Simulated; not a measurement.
Results of r²SCAN0 (PAW) for cuprite Ag₂O.

Input file:

Input:
```yaml
crystal:
  lattice:
    - [4.745, 0.0, 0.0]
    - [0.0, 4.745, 0.0]
    - [0.0, 0.0, 4.745]
  atoms:
    - { symbol: Ag, position: [0.75, 0.25, 0.75] }
    - { symbol: Ag, position: [0.25, 0.75, 0.75] }
    - { symbol: Ag, position: [0.75, 0.75, 0.25] }
    - { symbol: Ag, position: [0.25, 0.25, 0.25] }
    - { symbol: O, position: [0.0, 0.0, 0.0] }
    - { symbol: O, position: [0.5, 0.5, 0.5] }
basis:
  ecutwfc: 520
  ecutrho_ratio: 4
  xc_grid: 3
kpoints:
  mp_grid: { grid: [6, 6, 6] }
hamiltonian:
  xc: r2scan0
  dispersion: none
  pseudopotentials: { kind: paw }
scf:
  occupations: { method: fermi_dirac, width: 0.01 }
  convergence: { dr2_threshold: 0.0000000006 }
output:
  forces: true
  stress: true
  eigenvalues: true
```

Question: How many irreducible k-points, plane waves at Γ does the program set up, and what pressure does the run end with?

Answer: 20 irreducible k-points, 2897 plane waves at Γ; P = 0.64 GPa, so the cell is compressed and would expand at this level.

Output (set-up and result lines):

```
WARN output.stress: scf.exx.energy_threshold = 1e-6 eV is looser than the 6e-8 eV advised for a stress under a hybrid functional (1e-8 eV for each atom of the …
Crystal: 6 atoms, lattice volume = 106.834 Å³
Basis set: ecut = 520 eV, 2897 PW (Γ), exchange–correlation on 108×108×108 points (27 copies of the dense FFT grid, shifted against one another)
Bands: 53, of which v1, the nominal top of the filled ones, is band 44 counted from 1 (43 counted from 0)
Symmetry: 48 space group operations
Space group: Pn-3m (ITA 224), of the structure as read, at distance tolerance 4.7e-5 Å
k-points: 20 of 216
Functional: x = r2scan, c = r2scan; τ floored in thin density (d = 2e-4 eV/Å³), warm-up for x = 0.75 r2scan + 0.25 exact, c = r2scan; τ floored in thin density (d = 2e-4 eV/Å³)
SCF iter   1: F=—  HF=-31548.606927 eV  |F-HF|=—  |Δ(HF+E_count)|=         —  Δρ=8.90e-3  dr2=6.92e-2  dr2_τ=1.28e-1
SCF iter   2: F=—  HF=-31548.637153 eV  |F-HF|=—  |Δ(HF+E_count)|=   3.02e-2  Δρ=5.89e-3  dr2=1.55e-2  dr2_τ=3.44e-3
  ...
Crystal: 6 atoms, lattice volume = 106.834 Å³
Initial density: handed on by an earlier stage of this run
Functional: x = 0.75 r2scan + 0.25 exact, c = r2scan; τ floored in thin density (d = 2e-4 eV/Å³)
Crystal: 6 atoms, lattice volume = 106.834 Å³
SCF iter   5: F=—  HF=-31545.309458 eV  |F-HF|=—  |Δ(HF+E_count)|=   1.53e-8  Δρ=2.29e-6  dr2=4.71e-9  dr2_τ=2.65e-10
SCF iter   6: F=-31545.309458 eV  HF=-31545.309458 eV  |F-HF|=2.40e-10  |Δ(HF+E_count)|=   1.18e-9  Δρ=4.84e-7  dr2=3.10e-10  dr2_τ=3.38e-11
SCF 3 converged in 6 iterations: F = -31545.309458 eV  dr2 = 3.10e-10
Free energy (F): -31545.309458 eV
Internal energy: -31545.309458 eV  (E = F + TS)
E sigma→0 (E₀):  -31545.309458 eV
Fermi energy:    10.278521 eV
--- Forces (eV/Å), atoms counted from 1 ---
  atom   1  Ag     0.00000000     0.00000000     0.00000000
  atom   2  Ag     0.00000000    -0.00000000    -0.00000000
  atom   3  Ag     0.00000000    -0.00000000    -0.00000000
  atom   4  Ag     0.00000000     0.00000000    -0.00000000
  atom   5  O      0.00000000     0.00000000    -0.00000000
  atom   6  O      0.00000000     0.00000000     0.00000000
--- Stress (GPa, compression-positive) ---
        0.638912       0.000000       0.000000
       -0.000000       0.638912       0.000000
        0.000000       0.000000       0.638912
  P = ⅓ Tr σ = 0.6389 GPa (6.389 kbar)
```

The PAW data were made under PBE.

Note: cell and atoms aren't relaxed at this level (pressure 0.6 GPa).

The program is a first-principles code.
